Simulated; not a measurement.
**MP2/Sapporo-DZP (sfX2C) run of BN2H5 (SMILES NBN)**

Aim: the vertical electron affinity of BN2H5 at MP2/Sapporo-DZP (sfX2C), from 2 runs. 

Program for the calculation: unnamed code.

### Step 1. Starting point

The species is BN2H5 (8 atoms), meant as a singlet with charge 0. As SMILES, `NBN`. Geometry: relaxed at PBE0-D4/def2-TZVP. This is one conformer, not always the lowest.

Bond lengths: N1–B2 1.409 Å, B2–N3 1.409 Å, N1–H4 1.005 Å, N1–H5 1.002 Å, B2–H6 1.200 Å, N3–H7 1.003 Å, N3–H8 1.005 Å. Angles: N1–B2–N3 122.9°, N1–B2–H6 118.5°, N3–B2–H6 118.5°, B2–N1–H4 124.5°, B2–N1–H5 121.9°, B2–N3–H7 121.9°, B2–N3–H8 124.5°, H4–N1–H5 113.6°, H7–N3–H8 113.6°.

### Step 2. The energy at MP2/Sapporo-DZP (sfX2C)

run.yaml reads:

```yaml
crystal:
  periodic: [false, false, false]
  atoms:
    - {symbol: "N", position_ang: [-0.971000, 0.516500, -0.581100]}
    - {symbol: B, position_ang: [0.194200, 0.386600, 0.200500]}
    - {symbol: N, position_ang: [0.848200, -0.845200, 0.401400]}
    - {symbol: H, position_ang: [-1.426800, -0.244500, -1.053400]}
    - {symbol: H, position_ang: [-1.423900, 1.400900, -0.713700]}
    - {symbol: H, position_ang: [0.649700, 1.368600, 0.718000]}
    - {symbol: H, position_ang: [1.676700, -0.919800, 0.960900]}
    - {symbol: H, position_ang: [0.545000, -1.720300, 0.011600]}
basis:
  gaussian: {orbitals: Sapporo-DZP.json}
correlation: {method: mp2, electrons: all}
output: {orbitals: {seedname: orbitals}}
hamiltonian: {pseudopotentials: {relativity: scalar}}
```

The basis set Sapporo-DZP is read from a file made from the Basis Set Exchange's data (not shown).

Command:

```console
$ dft run run.yaml --threads 1 --pin off --max-ram 2610MiB --events-out events.jsonl --progress --plain --runs-dir runs
```

Standard output:

```text
Warning: RAYON_NUM_THREADS=1 ignored (pool sized by the plan → 1); use --threads N
Functional definition: HF
  name "HF"
  exchange = exact_x
  correlation = 0
745 factors; integrals over basis functions are off by at most 9.5e-4 eV
mean field evaluation 1: about -3715.1248 eV, gradient 3.7e1 eV
mean field evaluation 2: about -3715.1291 eV, gradient 3.7e1 eV
mean field evaluation 4: about -3718.2137 eV, gradient 2.7e0 eV
mean field evaluation 8: about -3718.2389 eV, gradient 2.7e-5 eV
mean field -3718.23892618 eV, -136.6427602242 hartree, gradient 1.4e-6 eV, S^2 0.000000; 0 other end points of the search recorded, 0 dependent functions left out
reference -3718.23892618 eV, -136.6427602242 hartree; 12, 12 occupied and 55, 55 virtual orbitals, 745 factors
second order -12.26268173 eV of doubles, -0.00000000 eV of singles
Total energy: -3730.50160791 eV, -137.0934054659 hartree
Relativity: scalar
```

It took 1.2 s on 1 thread of Arm Neoverse N1, shared host; peak memory 0.097 GiB.

### Step 3. The doublet anion, same level

Changes to run.yaml since step 2:

```diff
@@ -13,4 +13,6 @@
   gaussian: {orbitals: Sapporo-DZP.json}
+total_charge: -1
+magnetization: {spin_polarized: false, initial_magnetization: 1}
+hamiltonian: {pseudopotentials: {relativity: scalar}}
 correlation: {method: mp2, electrons: all}
 output: {orbitals: {seedname: orbitals}}
-hamiltonian: {pseudopotentials: {relativity: scalar}}
```

The basis set Sapporo-DZP is read from a file made from the Basis Set Exchange's data (not shown).

Command:

```console
$ dft run run.yaml --threads 1 --pin off --max-ram 2610MiB --events-out events.jsonl --progress --plain --runs-dir runs
```

Standard output, cut to the lines that bear on the results:

```text
Warning: RAYON_NUM_THREADS=1 ignored (pool sized by the plan → 1); use --threads N
[... 2 set-up lines as earlier in the session ...]
[...]
745 factors; integrals over basis functions are off by at most 9.5e-4 eV
[...]
mean field -3713.31358691 eV, -136.4617573446 hartree, gradient 1.9e-6 eV, S^2 0.750000; 10 other end points of the search recorded, 0 dependent functions left out
[...]
reference -3713.31358691 eV, -136.4617573446 hartree; 13, 12 occupied and 54, 55 virtual orbitals, 745 factors
second order -12.90467059 eV of doubles, -0.01392295 eV of singles
Total energy: -3726.23218045 eV, -136.9365069005 hartree
Relativity: scalar
```

It took 11 s on 1 thread of Arm Neoverse N1, shared host; peak memory 0.12 GiB.

### Step 4. Summary of results

Level: MP2/Sapporo-DZP (sfX2C).

```
                                            quantity          value
                         singlet BN2H5: total energy  -137.09341 Eh
  singlet BN2H5: HOMO energy (Hartree–Fock orbitals)      -10.08 eV
  singlet BN2H5: LUMO energy (Hartree–Fock orbitals)        5.14 eV
singlet BN2H5: HOMO–LUMO gap (Hartree–Fock orbitals)       15.23 eV
                   singlet BN2H5: correlation energy     -450.6 mEh
                         doublet anion: total energy  -136.93651 Eh
                   doublet anion: correlation energy     -474.7 mEh
    doublet anion: ⟨S²⟩ of the reference determinant          0.750
   vertical electron affinity (to the doublet anion)      -4.269 eV
```

The anion lies 4.27 eV (412 kJ/mol) above the neutral: the electron isn't bound at this level, and such a value depends on the basis. Without diffuse functions anions come out too high. The HOMO (doublet anion) lies at positive energy, 8.05 eV: the electron is unbound at this level or held by a compact basis; values depend on the basis.
